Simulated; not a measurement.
A run for the program: U-CCSD(T)/cc-pV(T+d)Z on AlH3 (SMILES [AlH3]), a point of a bond scan (R = 1.264 Å). Files ending in .json are basis or fitting sets from the Basis Set Exchange.

Input:
```yaml
crystal:
  periodic: [false, false, false]
  atoms:
    - {symbol: Al, position_ang: [0.00000000, 0.00000000, -0.00000000]}
    - {symbol: H, position_ang: [1.25867882, -0.11692072, -0.00126100]}
    - {symbol: H, position_ang: [-0.91324451, -1.28948502, 0.00099481]}
    - {symbol: H, position_ang: [-0.66010401, 1.43563592, 0.00058143]}
basis:
  gaussian:
    orbitals: cc-pV_T+d_Z.json
correlation: {method: ccsd_t, electrons: outside_noble_gas}
scf: {omitted_lower_state_checks: [cluster_reference]}
magnetization: {spin_polarized: true, initial_magnetization: 0}
```

Program output:

```
WARN dft: RAYON_NUM_THREADS=2 ignored (pool sized by the plan → 2); use --threads N
Functional definition: HF
these checks for a lower state are left out or cut short: cluster_reference
integrals: 0.09 GiB planned
462 factors; integrals over basis functions are off by at most 1.0e-3 eV
mean field: 0.13 GiB planned
mean field evaluation 1: about -6628.4153 eV, gradient 6.6e0 eV
mean field evaluation 2: about -6628.4177 eV, gradient 6.6e0 eV
mean field evaluation 4: about -6628.8517 eV, gradient 2.1e-1 eV
mean field evaluation 8: about -6628.8517 eV, gradient 4.2e-4 eV
mean field -6628.85168460 eV, -243.6058062122 hartree, gradient 2.6e-6 eV, S^2 0.000000; 0 other end points of the search recorded, 0 dependent functions left out
5 core orbitals not correlated
reference -6628.85168460 eV, -243.6058062122 hartree; 3, 3 occupied and 73, 73 virtual orbitals, 462 factors
second order -2.57790593 eV of doubles, -0.00000000 eV of singles
coupled cluster: 0.24 GiB planned
cycle   1  -3.02743325 eV  change   -4.5e-1 eV  update   4.9e-2
cycle   2  -3.20345803 eV  change   -1.8e-1 eV  update   1.7e-2
cycle   3  -3.20793076 eV  change   -4.5e-3 eV  update   3.3e-3
cycle   4  -3.20790068 eV  change    3.0e-5 eV  update   9.7e-4
cycle   5  -3.20755148 eV  change    3.5e-4 eV  update   3.0e-4
cycle   6  -3.20751307 eV  change    3.8e-5 eV  update   5.6e-5
cycle   7  -3.20753654 eV  change   -2.3e-5 eV  update   1.5e-5
cycle   8  -3.20753988 eV  change   -3.3e-6 eV  update   4.2e-6
perturbative correction -0.04017408 eV, -0.0014763702 hartree
Total energy: -6632.09939857 eV, -243.7251574988 hartree
Checks for a lower state left out: cluster_reference
```

The calculation finished and met its thresholds.

Cost: very roughly 2.2 core-seconds.
